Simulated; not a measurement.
Nudged elastic band run: FH$_{5}$SSi

Input:

```yaml
crystal:
  periodic: [false, false, false]
  atoms:
    - { symbol: Si, position_ang: [0.367478, 0.057777, -0.161052] }
    - { symbol: F, position_ang: [0.16732, -0.179757, 1.443476] }
    - { symbol: H, position_ang: [1.831412, -0.012522, -0.429354] }
    - { symbol: H, position_ang: [-0.1577, 1.400776, -0.520624] }
    - { symbol: H, position_ang: [-0.336865, -1.025384, -0.897603] }
    - { symbol: S, position_ang: [-3.145525, 0.112584, 1.000232] }
    - { symbol: H, position_ang: [-3.231422, -1.224418, 0.840768] }
    - { symbol: H, position_ang: [-2.082498, -0.001855, 1.824656] }
basis:
  gaussian: { orbitals: def2-SVP }
hamiltonian:
  xc: pbe0
neb:
  order_check: false
  images: 9
  f_tol: 0.05
  max_iterations: 60
  final_atoms:
    - { symbol: Si, position_ang: [-0.42299063, -0.06754695, -0.507935] }
    - { symbol: F, position_ang: [-0.27062057, 0.61996515, 2.57406476] }
    - { symbol: H, position_ang: [0.56211582, -0.91990224, 0.2099381] }
    - { symbol: H, position_ang: [-0.06470255, 1.37306189, -0.45743956] }
    - { symbol: H, position_ang: [-0.53835488, -0.52079116, -1.92454554] }
    - { symbol: S, position_ang: [-2.36736776, -0.18529231, 0.45972957] }
    - { symbol: H, position_ang: [-2.39048559, -1.53515577, 0.52773825] }
    - { symbol: H, position_ang: [-1.09539382, 0.36286239, 2.21894841] }
  initial_path:
    images:
      - { positions_ang: [[0.367478, 0.057777, -0.161052], [0.16732, -0.179757, 1.443476], [1.831412, -0.012522, -0.429354], [-0.1577, 1.400776, -0.520624], [-0.336865, -1.025384, -0.897603], [-3.145525, 0.112584, 1.000232], [-3.231422, -1.224418, 0.840768], [-2.082498, -0.001855, 1.824656]] }
      - { positions_ang: [[0.29342391, 0.04839469, -0.12938219], [0.13518444, -0.14589023, 1.54221226], [1.73944617, -0.00456297, -0.44257165], [-0.26662902, 1.36101278, -0.51099205], [-0.40615371, -1.05643111, -0.81782319], [-2.98310359, 0.08678299, 0.95700332], [-3.20231032, -1.15683958, 0.66984287], [-1.89765788, -0.00526557, 1.83220963]] }
      - { positions_ang: [[0.21936983, 0.03901238, -0.09771238], [0.10304888, -0.11202347, 1.64094852], [1.64748034, 0.00339607, -0.4557893], [-0.37555805, 1.32124957, -0.50136009], [-0.47544243, -1.08747822, -0.73804338], [-2.82068217, 0.06098197, 0.91377465], [-3.17319864, -1.08926116, 0.49891773], [-1.71281776, -0.00867614, 1.83976326]] }
      - { positions_ang: [[0.14531574, 0.02963007, -0.06604257], [0.07091331, -0.0781567, 1.73968478], [1.55551451, 0.0113551, -0.46900696], [-0.48448707, 1.28148635, -0.49172814], [-0.54473114, -1.11852533, -0.65826358], [-2.65826076, 0.03518096, 0.87054597], [-3.14408697, -1.02168274, 0.3279926], [-1.52797763, -0.01208672, 1.84731689]] }
      - { positions_ang: [[0.07126166, 0.02024775, -0.03437276], [0.03877775, -0.04428993, 1.83842104], [1.46354869, 0.01931413, -0.48222461], [-0.59341609, 1.24172314, -0.48209618], [-0.61401985, -1.14957244, -0.57848377], [-2.49583935, 0.00937995, 0.82731729], [-3.11497529, -0.95410432, 0.15706746], [-1.34313751, -0.01549729, 1.85487052]] }
      - { positions_ang: [[-0.00279243, 0.01086544, -0.00270295], [0.00664219, -0.01042317, 1.9371573], [1.37158286, 0.02727317, -0.49544226], [-0.70234512, 1.20195992, -0.47246423], [-0.68330857, -1.18061954, -0.49870396], [-2.33341793, -0.01642106, 0.78408861], [-3.08586361, -0.8865259, -0.01385767], [-1.15829739, -0.01890786, 1.86242415]] }
      - { positions_ang: [[-0.08683207, -0.00481704, -0.10374936], [-0.04881036, 0.1156545, 2.06453879], [1.20968945, -0.16216191, -0.35436619], [-0.5748166, 1.23618032, -0.4694593], [-0.65431783, -1.04865387, -0.78387228], [-2.3402079, -0.05019531, 0.71921681], [-2.94678801, -1.01625187, 0.09446151], [-1.14571667, 0.05744619, 1.933729]] }
      - { positions_ang: [[-0.17087171, -0.02049952, -0.20479577], [-0.10426292, 0.24173216, 2.19192029], [1.04779604, -0.351597, -0.21329012], [-0.44728809, 1.27040071, -0.46645436], [-0.62532709, -0.91668819, -1.06904059], [-2.34699787, -0.08396956, 0.654345], [-2.8077124, -1.14597785, 0.2027807], [-1.13313596, 0.13380024, 2.00503386]] }
      - { positions_ang: [[-0.25491135, -0.03618199, -0.30584218], [-0.15971547, 0.36780982, 2.31930178], [0.88590263, -0.54103208, -0.07221404], [-0.31975958, 1.3046211, -0.46344943], [-0.59633636, -0.78472251, -1.35420891], [-2.35378783, -0.11774381, 0.58947319], [-2.6686368, -1.27570382, 0.31109988], [-1.12055525, 0.21015429, 2.07633871]] }
      - { positions_ang: [[-0.33895099, -0.05186447, -0.40688859], [-0.21516802, 0.49388749, 2.44668327], [0.72400922, -0.73046716, 0.06886203], [-0.19223107, 1.3388415, -0.46044449], [-0.56734562, -0.65275683, -1.63937723], [-2.3605778, -0.15151806, 0.52460138], [-2.52956119, -1.40542979, 0.41941907], [-1.10797453, 0.28650834, 2.14764356]] }
      - { positions_ang: [[-0.42299063, -0.06754695, -0.507935], [-0.27062057, 0.61996515, 2.57406476], [0.56211582, -0.91990224, 0.2099381], [-0.06470255, 1.37306189, -0.45743956], [-0.53835488, -0.52079116, -1.92454554], [-2.36736776, -0.18529231, 0.45972957], [-2.39048559, -1.53515577, 0.52773825], [-1.09539382, 0.36286239, 2.21894841]] }
```

Command:

```bash
$ dft run input.yaml --threads 1 --pin off --max-ram 2048MiB --backend cpu --events-out ev --progress --plain --runs-dir out
```

Output, in part (warnings, iteration lines, the closing report on the highest movable image, with atoms numbered from 0):

```
NEB end point (image 0): max|allowed force component| = 3.672e-3 eV/Å (the criterion of neb.relax_end_points is 1.000e-2)
NEB end point (image 10): max|allowed force component| = 1.315e-2 eV/Å (the criterion of neb.relax_end_points is 1.000e-2)
NEB iter   1: max|band force component| = 7.005e0 eV/Å  barrier→ = 3.5024 eV  barrier← = 3.0029 eV  Δτ_max = 0.2000 Å  (255 SCF iters)
NEB iter   2: max|band force component| = 2.677e0 eV/Å  barrier→ = 2.2954 eV  barrier← = 1.7959 eV  Δτ_max = 0.2000 Å  (241 SCF iters)
NEB iter   3: max|band force component| = 1.276e0 eV/Å  barrier→ = 1.7778 eV  barrier← = 1.2783 eV  Δτ_max = 0.2000 Å  (241 SCF iters)
NEB iter   4: max|band force component| = 1.530e0 eV/Å  barrier→ = 1.6426 eV  barrier← = 1.1431 eV  Δτ_max = 0.2000 Å  (245 SCF iters)
NEB iter   5: max|band force component| = 1.219e0 eV/Å  barrier→ = 1.6276 eV  barrier← = 1.1281 eV  Δτ_max = 0.1986 Å  (235 SCF iters)
NEB iter   6: max|band force component| = 1.204e0 eV/Å  barrier→ = 1.6127 eV  barrier← = 1.1133 eV  Δτ_max = 0.1002 Å  (236 SCF iters)
NEB iter   7: max|band force component| = 8.413e-1 eV/Å  barrier→ = 1.5791 eV  barrier← = 1.0796 eV  Δτ_max = 0.2000 Å  (235 SCF iters)
NEB iter   8: max|band force component| = 7.027e-1 eV/Å  barrier→ = 1.5797 eV  barrier← = 1.0802 eV  Δτ_max = 0.1982 Å  (243 SCF iters)
NEB iter   9: max|band force component| = 5.843e-1 eV/Å  barrier→ = 1.6626 eV  barrier← = 1.1631 eV  CI = image 5  Δτ_max = 0.2000 Å  (243 SCF iters)
NEB iter  10: max|band force component| = 4.113e-1 eV/Å  barrier→ = 1.6112 eV  barrier← = 1.1117 eV  CI = image 5  Δτ_max = 0.0958 Å  (231 SCF iters)
NEB iter  11: max|band force component| = 2.641e-1 eV/Å  barrier→ = 1.6142 eV  barrier← = 1.1148 eV  CI = image 5  Δτ_max = 0.0776 Å  (235 SCF iters)
NEB iter  12: max|band force component| = 1.250e-1 eV/Å  barrier→ = 1.6081 eV  barrier← = 1.1086 eV  CI = image 5  Δτ_max = 0.0239 Å  (229 SCF iters)
NEB iter  13: max|band force component| = 9.333e-2 eV/Å  barrier→ = 1.6059 eV  barrier← = 1.1064 eV  CI = image 5  Δτ_max = 0.0390 Å  (207 SCF iters)
NEB iter  14: max|band force component| = 6.175e-2 eV/Å  barrier→ = 1.6041 eV  barrier← = 1.1047 eV  CI = image 5  Δτ_max = 0.0130 Å  (229 SCF iters)
NEB iter  15: max|band force component| = 5.733e-2 eV/Å  barrier→ = 1.6034 eV  barrier← = 1.1040 eV  CI = image 5  Δτ_max = 0.0144 Å  (211 SCF iters)
NEB iter  16: max|band force component| = 3.420e-2 eV/Å  barrier→ = 1.6029 eV  barrier← = 1.1035 eV  CI = image 5  Δτ_max = 0.0187 Å  (209 SCF iters)
NEB iter  17: max|band force component| = 5.690e-2 eV/Å  barrier→ = 1.6024 eV  barrier← = 1.1029 eV  CI = image 5  Δτ_max = 0.0250 Å  (23 SCF iters)
NEB iter  18: max|band force component| = 3.475e-2 eV/Å  barrier→ = 1.6020 eV  barrier← = 1.1025 eV  CI = image 5  Δτ_max = 0.0078 Å  (416 SCF iters)
NEB iter  19: max|band force component| = 3.931e-2 eV/Å  barrier→ = 1.6018 eV  barrier← = 1.1023 eV  CI = image 5  Δτ_max = 0.0000 Å  (45 SCF iters)
Total energy: -21492.89153956 eV, -789.8491956736 hartree
Atom 0 at    -0.228740     0.034728    -0.159730 Å, force    -0.000097    -0.002191    -0.008552 eV/Å
Atom 1 at    -0.164903     0.192627     1.769208 Å, force    -0.001079    -0.005973     0.005650 eV/Å
Atom 2 at     1.159007    -0.496249     0.022941 Å, force     0.000778     0.005464     0.000102 eV/Å
Atom 3 at    -0.236835     1.476860    -0.509221 Å, force    -0.000573     0.004065    -0.003770 eV/Å
Atom 4 at    -0.696001    -0.780062    -1.330728 Å, force     0.000470    -0.003124     0.009776 eV/Å
Atom 5 at    -2.531059    -0.045221     0.724022 Å, force    -0.000774     0.000823     0.001238 eV/Å
Atom 6 at    -2.578955    -1.393154     0.817054 Å, force    -0.002700     0.002511    -0.003253 eV/Å
Atom 7 at    -1.310314     0.137672     1.766953 Å, force     0.003975    -0.001575    -0.001191 eV/Å
Dipole moment:    -0.091714    -0.197772     0.025636 e Å
```

The forces met the threshold. The band force fell under the threshold earlier too, but the program's further tests of the path sent the band on. A vibrational analysis at the climbing image gives one clearly imaginary mode, 686i cm⁻¹: a first-order saddle point. The orbitals stay closed-shell, which can raise the energy where a bond breaks towards radicals; this wasn't checked here.

Final band (atoms are numbered from 1 in the order of the input):

| image | path coordinate (Å) | energy (kcal/mol) | Si1–F2 (Å) | S6–H8 (Å) | Si1–S6 (Å) |
| --- | --- | --- | --- | --- | --- |
| 0 | 0.00 | 0.0 | 1.63 | 1.35 | 3.70 |
| 1 | 0.45 | 0.2 | 1.63 | 1.35 | 3.64 |
| 2 | 0.90 | 2.0 | 1.64 | 1.35 | 3.39 |
| 3 | 1.35 | 9.6 | 1.66 | 1.36 | 3.06 |
| 4 | 1.80 | 24.1 | 1.73 | 1.40 | 2.72 |
| 5 | 2.25 | 36.9 | 1.94 | 1.62 | 2.47 |
| 6 | 2.60 | 30.6 | 2.20 | 1.82 | 2.33 |
| 7 | 2.96 | 21.5 | 2.50 | 1.95 | 2.24 |
| 8 | 3.31 | 14.9 | 2.79 | 2.06 | 2.20 |
| 9 | 3.66 | 11.9 | 3.06 | 2.18 | 2.18 |
| 10 | 4.02 | 11.5 | 3.16 | 2.24 | 2.18 |

Time of the run: 10 min on 1 thread of Arm Neoverse N1 (shared host), peak memory 0.17 GiB.
